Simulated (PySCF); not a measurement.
Homolysis of single bonds, series HO-X. Isolated molecules, 0 K electronic values unless said otherwise. One relaxed conformer stands for each flexible species; it need not be the lowest. Strings in code marks are SMILES.

A: radical fragment (`C[C](O)C` (C–C–O–H torsion 175°))
B: radical fragment (`[OH]`)
C: radical fragment (`[CH]=O`)
D: radical fragment (`[CH3]`)
E: radical fragment (`C[Si](C)C`)

Order them by highest occupied spin orbital (lowest first) at the level PBE-D3(BJ)/def2-TZVP // B3LYP-D3(BJ)/def2-TZVP in PySCF.

B (-7.16 eV), D (-5.38 eV), C (-4.85 eV), E (-4.14 eV), A (-3.23 eV)
